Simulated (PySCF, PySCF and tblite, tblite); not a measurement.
# C₅H₁₀S: a path driven as ring inversion, and NMR exchange, part 2 of 3

PySCF and tblite. Atoms count from 0. The steps go on from the part before.

## Step 15: Saddle search, leg 7

Job settings and geometry (Å):

```
{"job": {"xc": "GFN2-xTB", "basis": "xTB", "kind": "saddle"}, "charge": 0, "multiplicity": 1}
C     -0.292875    -1.158534    -0.363071
C      1.149164    -0.711550    -0.019399
C      1.529226     0.775939     0.053545
S      0.208125     2.035711     0.219623
C     -1.181797     0.955627     0.656417
C     -1.349730    -0.060634    -0.455161
H     -0.610726    -1.870685     0.401637
H     -0.282661    -1.696294    -1.313183
H      1.834216    -1.175093    -0.730033
H      1.384733    -1.140049     0.958299
H      2.050910     1.077212    -0.856464
H      2.205492     0.933159     0.893799
H     -0.980759     0.482563     1.617807
H     -2.044562     1.612945     0.746506
H     -2.339261    -0.520278    -0.397492
H     -1.279494     0.459961    -1.412830
```

Output:

```text
step      E/eV     max force
  0    -518.14951   0.3567
  1    -518.17368   0.1103
  2    -518.20183   0.2092
  3    -518.18574   0.0889
  4    -518.20334   0.1130
  5    -518.22242   0.1281
  6    -518.24149   0.1136
  7    -518.26843   0.1500
  8    -518.27579   0.1460
  9    -518.24817   0.1957
 10    -518.24695   0.2707
 11    -518.24972   0.1379
 12    -518.25696   0.2078
 13    -518.26756   0.2288
 14    -518.27812   0.2209
 15    -518.26182   0.1325
 16    -518.22165   0.1473
 17    -518.21628   0.1827
 18    -518.21252   0.2137
 19    -518.20957   0.2368
 20    -518.21113   0.2280
 21    -518.21583   0.1422
 22    -518.22794   0.1684
 23    -518.23913   0.1314
 24    -518.24796   0.1697
 25    -518.25323   0.1645
 26    -518.25930   0.0710
 27    -518.26067   0.0629
 28    -518.26141   0.0220
 29    -518.26151   0.0237
 30    -518.26115   0.0648
 31    -518.26161   0.0041
lowest wavenumbers (cm-1): -160.6 65.6 292.0 359.0 399.9 531.1
```

Point group C1; 1 imaginary mode, 161i cm⁻¹, carried by C2, S3, H10, H11. It was not shown to link both ends.

## Step 16: Shieldings, start: BP86/pcSseg-1

Job settings and geometry (Å):

```
{"job": {"kind": "nmr", "xc": "BP86", "basis": "pcSseg-1", "pop": false}, "charge": 0, "multiplicity": 1}
C     -0.228024    -0.954117    -0.689512
C      1.107677    -0.844374     0.043802
C      1.533350     0.602897     0.227427
S      0.361587     1.502719     1.290479
C     -1.120879     1.197904     0.279511
C     -1.360764    -0.291027     0.092221
H     -0.467204    -2.007891    -0.846252
H     -0.141333    -0.481767    -1.671980
H      1.880514    -1.369428    -0.523853
H      1.026193    -1.319118     1.024195
H      1.585257     1.125806    -0.729436
H      2.498684     0.672589     0.726580
H     -1.944869     1.668623     0.813660
H     -0.980454     1.700907    -0.679126
H     -1.453080    -0.763392     1.072809
H     -2.304254    -0.431389    -0.441938
```

Output:

```text
coarse grid: 13256 points
cycle   1  E = -594.6147689921  dE =  4.157e-01  |g| = 5.165e-01  |ddm| = 3.596e+00
cycle   2  E = -594.5062789782  dE =  1.085e-01  |g| = 8.342e-01  |ddm| = 1.254e+00
cycle   3  E = -594.6884224735  dE = -1.821e-01  |g| = 1.049e-01  |ddm| = 8.416e-01
cycle   4  E = -594.6912127269  dE = -2.790e-03  |g| = 2.842e-02  |ddm| = 1.948e-01
cycle   5  E = -594.6913772003  dE = -1.645e-04  |g| = 1.081e-02  |ddm| = 4.346e-02
cycle   6  E = -594.6914062025  dE = -2.900e-05  |g| = 2.022e-03  |ddm| = 1.214e-02
cycle   7  E = -594.6914070822  dE = -8.798e-07  |g| = 7.450e-04  |ddm| = 3.073e-03
final grid: 121512 points
cycle   8  E = -594.7468145643  dE = -7.562e-05  |g| = 5.328e-03  |ddm| = 4.486e-02
cycle   9  E = -594.7468023295  dE =  1.223e-05  |g| = 8.603e-03  |ddm| = 1.159e-02
cycle  10  E = -594.7468213800  dE = -1.905e-05  |g| = 1.069e-03  |ddm| = 8.086e-03
cycle  11  E = -594.7468216669  dE = -2.870e-07  |g| = 2.315e-04  |ddm| = 2.004e-03
cycle  12  E = -594.7468216578  dE =  9.165e-09  |g| = 8.944e-05  |ddm| = 3.816e-04
cycle  13  E = -594.7468216596  dE = -1.875e-09  |g| = 1.360e-05  |ddm| = 1.016e-04
cycle  14  E = -594.7468216597  dE = -3.638e-11  |g| = 5.817e-06  |ddm| = 2.050e-05
converged SCF energy = -594.7468216597

GIAO shielding tensors (ppm)
atom      isotropic    diamagn.    paramagn.     s11        s22        s33       span
  0 C      149.097     247.240     -98.143    142.740    149.533    155.018     12.278
  1 C      147.884     247.340     -99.455    134.080    149.845    159.728     25.648
  2 C      142.657     249.316    -106.659    134.606    142.375    150.990     16.384
  3 S      456.589    1055.688    -599.100    332.096    462.822    574.849    242.753
  4 C      142.659     249.312    -106.653    134.608    142.373    150.995     16.387
  5 C      147.883     247.338     -99.455    134.079    149.843    159.727     25.648
  6 H       29.775      29.936      -0.161     25.137     27.891     36.297     11.160
  7 H       30.456      31.303      -0.847     27.380     28.561     35.427      8.046
  8 H       29.666      29.520       0.146     25.060     27.637     36.299     11.239
  9 H       30.020      30.329      -0.309     27.204     28.042     34.814      7.610
 10 H       28.918      30.463      -1.545     24.144     28.034     34.577     10.433
 11 H       29.145      29.291      -0.146     24.146     27.232     36.057     11.911
 12 H       29.146      29.289      -0.144     24.147     27.233     36.058     11.911
 13 H       28.918      30.461      -1.543     24.144     28.034     34.577     10.433
 14 H       30.020      30.327      -0.307     27.204     28.042     34.814      7.610
 15 H       29.665      29.517       0.148     25.060     27.637     36.299     11.238
```

Wall time 51 s (1 thread of Intel Xeon Platinum 8259CL at 2.50GHz, shared host); peak memory 0.58 GiB.

This run: HOMO -5.08 eV, LUMO 0.18 eV; dipole 1.82 D.

## Step 17: Shieldings, saddle of leg 3: BP86/pcSseg-1

Job settings and geometry (Å):

```
{"job": {"kind": "nmr", "xc": "BP86", "basis": "pcSseg-1", "pop": false}, "charge": 0, "multiplicity": 1}
C     -0.256065    -1.139262    -0.494219
C      1.212751    -0.752711    -0.188160
C      1.485348     0.650138     0.338590
S      0.408916     1.885359    -0.437204
C     -1.068121     1.211733     0.369508
C     -1.420052    -0.175683    -0.151660
H     -0.457872    -2.090519     0.000095
H     -0.313445    -1.333528    -1.565839
H      1.782759    -0.875062    -1.110888
H      1.625621    -1.456457     0.538937
H      2.513763     0.940430     0.129266
H      1.314182     0.719807     1.414754
H     -0.859673     1.201337     1.441306
H     -1.884950     1.906356     0.179780
H     -2.067712    -0.645097     0.593047
H     -2.015451    -0.046838    -1.057311
```

Output:

```text
coarse grid: 13256 points
cycle   1  E = -594.5997981184  dE =  4.028e-01  |g| = 5.075e-01  |ddm| = 3.610e+00
cycle   2  E = -594.4976015491  dE =  1.022e-01  |g| = 8.129e-01  |ddm| = 1.257e+00
cycle   3  E = -594.6712123151  dE = -1.736e-01  |g| = 1.059e-01  |ddm| = 8.481e-01
cycle   4  E = -594.6740312344  dE = -2.819e-03  |g| = 2.850e-02  |ddm| = 2.034e-01
cycle   5  E = -594.6742015564  dE = -1.703e-04  |g| = 1.065e-02  |ddm| = 4.663e-02
cycle   6  E = -594.6742291151  dE = -2.756e-05  |g| = 2.213e-03  |ddm| = 1.384e-02
cycle   7  E = -594.6742302634  dE = -1.148e-06  |g| = 7.363e-04  |ddm| = 3.513e-03
final grid: 121512 points
cycle   8  E = -594.7293376334  dE = -5.634e-05  |g| = 6.143e-03  |ddm| = 3.172e-02
cycle   9  E = -594.7293179167  dE =  1.972e-05  |g| = 1.062e-02  |ddm| = 1.472e-02
cycle  10  E = -594.7293468558  dE = -2.894e-05  |g| = 9.600e-04  |ddm| = 1.024e-02
cycle  11  E = -594.7293470732  dE = -2.173e-07  |g| = 2.731e-04  |ddm| = 2.059e-03
cycle  12  E = -594.7293471262  dE = -5.297e-08  |g| = 7.717e-05  |ddm| = 4.356e-04
cycle  13  E = -594.7293471276  dE = -1.395e-09  |g| = 1.724e-05  |ddm| = 1.123e-04
cycle  14  E = -594.7293471276  dE = -7.094e-11  |g| = 5.288e-06  |ddm| = 2.039e-05
converged SCF energy = -594.7293471276

GIAO shielding tensors (ppm)
atom      isotropic    diamagn.    paramagn.     s11        s22        s33       span
  0 C      166.523     243.818     -77.294    154.454    171.482    173.634     19.180
  1 C      158.847     245.037     -86.191    146.292    161.825    168.423     22.131
  2 C      141.844     248.995    -107.150    126.824    137.338    161.371     34.548
  3 S      522.209    1055.868    -533.660    430.323    518.104    618.200    187.877
  4 C      141.871     248.983    -107.112    126.962    137.225    161.425     34.463
  5 C      158.946     245.029     -86.083    146.279    161.994    168.566     22.287
  6 H       30.025      29.761       0.265     24.310     29.297     36.469     12.159
  7 H       29.864      29.690       0.174     24.334     29.061     36.197     11.863
  8 H       29.735      29.586       0.148     24.357     29.035     35.812     11.455
  9 H       29.794      29.598       0.196     24.278     28.475     36.628     12.350
 10 H       28.870      29.231      -0.361     23.830     27.133     35.645     11.815
 11 H       29.248      30.683      -1.435     23.704     28.609     35.430     11.726
 12 H       29.237      30.675      -1.438     23.667     28.616     35.428     11.760
 13 H       28.869      29.228      -0.360     23.824     27.138     35.644     11.820
 14 H       29.798      29.603       0.195     24.279     28.486     36.628     12.349
 15 H       29.735      29.583       0.152     24.340     29.044     35.821     11.481
```

Run time: 57 s. Hardware: 1 thread of Intel Xeon Platinum 8259CL at 2.50GHz, shared host; peak memory 0.58 GiB.

This run: HOMO -5.11 eV, LUMO 0.15 eV; dipole 1.76 D.

## Step 18: Shieldings, end: BP86/pcSseg-1

Job settings and geometry (Å):

```
{"job": {"kind": "nmr", "xc": "BP86", "basis": "pcSseg-1", "pop": false}, "charge": 0, "multiplicity": 1}
C     -0.089156    -1.148377    -0.434000
C      1.195276    -0.311827    -0.483614
C      1.345899     0.564411     0.745956
S      0.134244     1.934391     0.714868
C     -1.240231     1.081762    -0.139601
C     -1.257295    -0.393988     0.212651
H      0.091122    -2.064696     0.131707
H     -0.357934    -1.437695    -1.451979
H      1.195856     0.328443    -1.368523
H      2.059063    -0.976183    -0.561191
H      2.322781     1.044867     0.777360
H      1.201974    -0.007019     1.663855
H     -2.145293     1.584079     0.199062
H     -1.130471     1.234590    -1.214030
H     -1.215833    -0.492163     1.299716
H     -2.201179    -0.832949    -0.118951
```

Output:

```text
coarse grid: 13256 points
cycle   1  E = -594.6097573244  dE =  4.071e-01  |g| = 5.067e-01  |ddm| = 3.610e+00
cycle   2  E = -594.5085156861  dE =  1.012e-01  |g| = 8.127e-01  |ddm| = 1.224e+00
cycle   3  E = -594.6805361499  dE = -1.720e-01  |g| = 1.063e-01  |ddm| = 8.046e-01
cycle   4  E = -594.6833831221  dE = -2.847e-03  |g| = 2.802e-02  |ddm| = 1.802e-01
cycle   5  E = -594.6835423246  dE = -1.592e-04  |g| = 1.040e-02  |ddm| = 4.133e-02
cycle   6  E = -594.6835682881  dE = -2.596e-05  |g| = 2.010e-03  |ddm| = 1.035e-02
cycle   7  E = -594.6835691350  dE = -8.469e-07  |g| = 7.240e-04  |ddm| = 2.632e-03
final grid: 121512 points
cycle   8  E = -594.7389521204  dE = -7.722e-05  |g| = 5.820e-03  |ddm| = 4.167e-02
cycle   9  E = -594.7389370114  dE =  1.511e-05  |g| = 9.579e-03  |ddm| = 1.237e-02
cycle  10  E = -594.7389603381  dE = -2.333e-05  |g| = 1.129e-03  |ddm| = 8.583e-03
cycle  11  E = -594.7389607385  dE = -4.004e-07  |g| = 2.134e-04  |ddm| = 1.996e-03
cycle  12  E = -594.7389607090  dE =  2.950e-08  |g| = 8.529e-05  |ddm| = 3.604e-04
cycle  13  E = -594.7389607107  dE = -1.689e-09  |g| = 1.214e-05  |ddm| = 8.744e-05
cycle  14  E = -594.7389607505  dE = -3.977e-08  |g| = 5.803e-06  |ddm| = 1.573e-05
cycle  15  E = -594.7389607107  dE =  3.973e-08  |g| = 1.053e-06  |ddm| = 6.800e-06
cycle  16  E = -594.7389607107  dE =  1.364e-12  |g| = 3.700e-07  |ddm| = 1.302e-06
converged SCF energy = -594.7389607107

GIAO shielding tensors (ppm)
atom      isotropic    diamagn.    paramagn.     s11        s22        s33       span
  0 C      156.427     246.635     -90.208    150.230    158.849    160.202      9.972
  1 C      155.749     247.807     -92.057    149.376    154.332    163.540     14.164
  2 C      152.623     249.403     -96.780    141.368    153.410    163.092     21.725
  3 S      487.324    1055.319    -567.995    377.206    460.976    623.790    246.584
  4 C      152.590     249.411     -96.822    141.296    153.447    163.026     21.730
  5 C      155.818     247.813     -91.995    149.578    154.387    163.488     13.909
  6 H       30.041      30.290      -0.249     25.200     28.271     36.653     11.453
  7 H       30.042      30.285      -0.242     25.207     28.273     36.647     11.440
  8 H       29.958      30.721      -0.763     26.736     27.689     35.450      8.714
  9 H       29.682      29.468       0.214     24.655     27.726     36.664     12.009
 10 H       29.258      29.229       0.029     24.148     27.077     36.549     12.401
 11 H       28.877      30.626      -1.749     24.182     27.202     35.247     11.065
 12 H       29.249      29.219       0.030     24.132     27.077     36.537     12.405
 13 H       28.880      30.613      -1.732     24.174     27.212     35.255     11.081
 14 H       29.955      30.722      -0.767     26.743     27.675     35.448      8.705
 15 H       29.686      29.450       0.236     24.660     27.729     36.669     12.009
```

It took 62 s on 1 thread of Intel Xeon Platinum 8259CL at 2.50GHz, shared host; peak memory 0.63 GiB.

Key values: HOMO -4.98 eV, LUMO 0.24 eV; dipole 2.01 D.

## Step 19: Single-point energy, minimum 2: BP86/pcSseg-1

Job settings and geometry (Å):

```
{"job": {"kind": "sp", "xc": "BP86", "basis": "pcSseg-1", "pop": false}, "charge": 0, "multiplicity": 1}
C     -0.204254    -1.141286    -0.428763
C      1.112408    -0.695129     0.218306
C      1.458442     0.737958    -0.140490
S      0.337022     1.904912     0.712172
C     -1.175125     0.875869     0.742983
C     -1.242267    -0.013800    -0.484334
H     -0.605965    -1.982891     0.138957
H     -0.013144    -1.491503    -1.445064
H      1.920095    -1.354375    -0.108026
H      1.046015    -0.774524     1.305614
H      1.387082     0.909027    -1.215417
H      2.459911     1.003877     0.194698
H     -1.178221     0.289150     1.662497
H     -2.003686     1.582106     0.770788
H     -2.243130    -0.444385    -0.563776
H     -1.081849     0.604440    -1.370330
```

Output:

```text
coarse grid: 13256 points
cycle   1  E = -594.6087991979  dE =  4.071e-01  |g| = 5.072e-01  |ddm| = 3.610e+00
cycle   2  E = -594.5073834423  dE =  1.014e-01  |g| = 8.134e-01  |ddm| = 1.225e+00
cycle   3  E = -594.6796990155  dE = -1.723e-01  |g| = 1.064e-01  |ddm| = 8.055e-01
cycle   4  E = -594.6825546621  dE = -2.856e-03  |g| = 2.812e-02  |ddm| = 1.806e-01
cycle   5  E = -594.6827160289  dE = -1.614e-04  |g| = 1.042e-02  |ddm| = 4.146e-02
cycle   6  E = -594.6827421136  dE = -2.608e-05  |g| = 2.008e-03  |ddm| = 1.036e-02
cycle   7  E = -594.6827429898  dE = -8.763e-07  |g| = 7.241e-04  |ddm| = 2.635e-03
final grid: 121512 points
cycle   8  E = -594.7389320306  dE = -8.267e-05  |g| = 6.012e-03  |ddm| = 4.286e-02
cycle   9  E = -594.7389164419  dE =  1.559e-05  |g| = 9.803e-03  |ddm| = 1.264e-02
cycle  10  E = -594.7389409058  dE = -2.446e-05  |g| = 1.204e-03  |ddm| = 8.865e-03
cycle  11  E = -594.7389413266  dE = -4.208e-07  |g| = 2.263e-04  |ddm| = 2.055e-03
cycle  12  E = -594.7389413379  dE = -1.138e-08  |g| = 9.368e-05  |ddm| = 3.695e-04
cycle  13  E = -594.7389413400  dE = -2.023e-09  |g| = 1.498e-05  |ddm| = 9.017e-05
cycle  14  E = -594.7389413400  dE = -4.798e-11  |g| = 6.030e-06  |ddm| = 2.156e-05
converged SCF energy = -594.7389413400
```

It took 38 s on 1 thread of Intel Xeon Platinum 8259CL at 2.50GHz, shared host; peak memory 0.48 GiB.

In short: HOMO -4.98 eV, LUMO 0.23 eV; dipole 2.01 D.

Single-point energy, minimum 3: BP86/pcSseg-1:

Job settings and geometry (Å):

```
{"job": {"kind": "sp", "xc": "BP86", "basis": "pcSseg-1", "pop": false}, "charge": 0, "multiplicity": 1}
C     -0.106977    -1.209897    -0.075026
C      1.106671    -0.390803    -0.510540
C      1.494483     0.633598     0.551798
S      0.044811     1.285919     1.461463
C     -1.180806     1.080998     0.135219
C     -1.399795    -0.393429    -0.195304
H      0.036557    -1.518702     0.962484
H     -0.190440    -2.111340    -0.683582
H      0.884915     0.107722    -1.456633
H      1.961449    -1.049252    -0.679410
H      2.026899     1.479734     0.114971
H      2.122799     0.182261     1.319187
H     -2.095229     1.550891     0.492565
H     -0.815387     1.640717    -0.726111
H     -2.149203    -0.812424     0.477844
H     -1.789386    -0.460843    -1.214371
```

Output:

```text
coarse grid: 13256 points
cycle   1  E = -594.6074537459  dE =  4.102e-01  |g| = 5.100e-01  |ddm| = 3.625e+00
cycle   2  E = -594.5021662596  dE =  1.053e-01  |g| = 8.235e-01  |ddm| = 1.245e+00
cycle   3  E = -594.6793259051  dE = -1.772e-01  |g| = 1.048e-01  |ddm| = 8.438e-01
cycle   4  E = -594.6820956091  dE = -2.770e-03  |g| = 2.815e-02  |ddm| = 2.012e-01
cycle   5  E = -594.6822584856  dE = -1.629e-04  |g| = 1.068e-02  |ddm| = 4.508e-02
cycle   6  E = -594.6822860128  dE = -2.753e-05  |g| = 2.152e-03  |ddm| = 1.282e-02
cycle   7  E = -594.6822870492  dE = -1.036e-06  |g| = 7.474e-04  |ddm| = 3.348e-03
final grid: 121512 points
cycle   8  E = -594.7377602220  dE = -6.649e-05  |g| = 5.656e-03  |ddm| = 3.963e-02
cycle   9  E = -594.7377453931  dE =  1.483e-05  |g| = 9.430e-03  |ddm| = 1.243e-02
cycle  10  E = -594.7377679929  dE = -2.260e-05  |g| = 1.035e-03  |ddm| = 8.729e-03
cycle  11  E = -594.7377682862  dE = -2.933e-07  |g| = 2.397e-04  |ddm| = 2.118e-03
cycle  12  E = -594.7377683000  dE = -1.378e-08  |g| = 7.377e-05  |ddm| = 3.942e-04
cycle  13  E = -594.7377683012  dE = -1.273e-09  |g| = 1.395e-05  |ddm| = 1.037e-04
cycle  14  E = -594.7377683013  dE = -4.002e-11  |g| = 5.826e-06  |ddm| = 2.017e-05
converged SCF energy = -594.7377683013
```

Run time: 39 s. Hardware: 1 thread of Intel Xeon Platinum 8259CL at 2.50GHz, shared host; peak memory 0.48 GiB.

Key values: HOMO -5.00 eV, LUMO 0.16 eV; dipole 1.88 D.

## Step 20: Single-point energy, minimum 4: BP86/pcSseg-1

Job settings and geometry (Å):

```
{"job": {"kind": "sp", "xc": "BP86", "basis": "pcSseg-1", "pop": false}, "charge": 0, "multiplicity": 1}
C     -0.077097    -1.153999    -0.430906
C      1.202037    -0.309195    -0.476366
C      1.341538     0.569970     0.752412
S      0.121193     1.932049     0.713760
C     -1.243131     1.069866    -0.147312
C     -1.253554    -0.405369     0.207385
H      0.106313    -2.067382     0.138534
H     -0.338574    -1.448177    -1.449390
H      1.202314     0.329577    -1.362356
H      2.070442    -0.968061    -0.549072
H      2.315170     1.056735     0.787414
H      1.197159    -0.000951     1.670559
H     -2.153105     1.567389     0.185204
H     -1.128005     1.221573    -1.221334
H     -1.218030    -0.501387     1.294855
H     -2.192838    -0.850456    -0.129081
```

Output:

```text
coarse grid: 13256 points
cycle   1  E = -594.6097622166  dE =  4.071e-01  |g| = 5.067e-01  |ddm| = 3.610e+00
cycle   2  E = -594.5085113989  dE =  1.013e-01  |g| = 8.127e-01  |ddm| = 1.224e+00
cycle   3  E = -594.6805413696  dE = -1.720e-01  |g| = 1.063e-01  |ddm| = 8.047e-01
cycle   4  E = -594.6833886362  dE = -2.847e-03  |g| = 2.802e-02  |ddm| = 1.803e-01
cycle   5  E = -594.6835486831  dE = -1.600e-04  |g| = 1.040e-02  |ddm| = 4.133e-02
cycle   6  E = -594.6835747171  dE = -2.603e-05  |g| = 2.010e-03  |ddm| = 1.035e-02
cycle   7  E = -594.6835755642  dE = -8.471e-07  |g| = 7.240e-04  |ddm| = 2.632e-03
final grid: 121512 points
cycle   8  E = -594.7389514242  dE = -7.695e-05  |g| = 5.827e-03  |ddm| = 4.163e-02
cycle   9  E = -594.7389363071  dE =  1.512e-05  |g| = 9.595e-03  |ddm| = 1.238e-02
cycle  10  E = -594.7389596752  dE = -2.337e-05  |g| = 1.128e-03  |ddm| = 8.597e-03
cycle  11  E = -594.7389600264  dE = -3.512e-07  |g| = 2.139e-04  |ddm| = 1.995e-03
cycle  12  E = -594.7389600368  dE = -1.032e-08  |g| = 8.485e-05  |ddm| = 3.606e-04
cycle  13  E = -594.7389600384  dE = -1.670e-09  |g| = 1.211e-05  |ddm| = 8.711e-05
cycle  14  E = -594.7389600385  dE = -2.569e-11  |g| = 5.798e-06  |ddm| = 1.574e-05
converged SCF energy = -594.7389600385
```

Run time: 43 s. Hardware: 1 thread of Intel Xeon Platinum 8259CL at 2.50GHz, shared host; peak memory 0.48 GiB.

Key values: HOMO -4.98 eV, LUMO 0.24 eV; dipole 2.01 D.

**Single-point energy, saddle of leg 5: BP86/pcSseg-1**

Job settings and geometry (Å):

```
{"job": {"kind": "sp", "xc": "BP86", "basis": "pcSseg-1", "pop": false}, "charge": 0, "multiplicity": 1}
C     -0.092316    -1.171234     0.006226
C      1.181879    -0.473282    -0.460843
C      1.569704     0.652096     0.478208
S      0.167152     1.691698     1.051443
C     -1.361374     1.044283     0.254989
C     -1.308341    -0.340975    -0.389994
H     -0.062869    -1.309965     1.089046
H     -0.171810    -2.154349    -0.460775
H      1.028517    -0.085329    -1.470816
H      2.014083    -1.180361    -0.497665
H      2.286398     1.329257     0.012855
H      2.008902     0.249253     1.392278
H     -2.082189     1.061949     1.072592
H     -1.658212     1.796350    -0.476345
H     -2.220337    -0.879602    -0.123822
H     -1.299188    -0.229788    -1.477377
```

Output:

```text
coarse grid: 13256 points
cycle   1  E = -594.6049334213  dE =  3.908e-01  |g| = 5.005e-01  |ddm| = 3.595e+00
cycle   2  E = -594.5134686200  dE =  9.146e-02  |g| = 7.842e-01  |ddm| = 1.201e+00
cycle   3  E = -594.6746062666  dE = -1.611e-01  |g| = 1.028e-01  |ddm| = 7.866e-01
cycle   4  E = -594.6773111237  dE = -2.705e-03  |g| = 2.620e-02  |ddm| = 1.958e-01
cycle   5  E = -594.6774454479  dE = -1.343e-04  |g| = 1.034e-02  |ddm| = 4.209e-02
cycle   6  E = -594.6774713315  dE = -2.588e-05  |g| = 2.055e-03  |ddm| = 1.101e-02
cycle   7  E = -594.6774722132  dE = -8.817e-07  |g| = 7.600e-04  |ddm| = 2.718e-03
final grid: 121512 points
cycle   8  E = -594.7324276280  dE = -5.995e-05  |g| = 6.167e-03  |ddm| = 3.734e-02
cycle   9  E = -594.7324084704  dE =  1.916e-05  |g| = 1.048e-02  |ddm| = 1.361e-02
cycle  10  E = -594.7324369104  dE = -2.844e-05  |g| = 9.245e-04  |ddm| = 9.625e-03
cycle  11  E = -594.7324371031  dE = -1.926e-07  |g| = 2.276e-04  |ddm| = 1.957e-03
cycle  12  E = -594.7324371151  dE = -1.209e-08  |g| = 6.740e-05  |ddm| = 3.380e-04
cycle  13  E = -594.7324371162  dE = -1.019e-09  |g| = 1.964e-05  |ddm| = 8.683e-05
cycle  14  E = -594.7324371156  dE =  6.103e-10  |g| = 6.145e-06  |ddm| = 2.580e-05
converged SCF energy = -594.7324371156
```

Wall time 37 s (1 thread of Intel Xeon Platinum 8259CL at 2.50GHz, shared host); peak memory 0.47 GiB.

Key values: HOMO -4.83 eV, LUMO 0.31 eV; dipole 2.10 D.

[end of part 2 of 3]
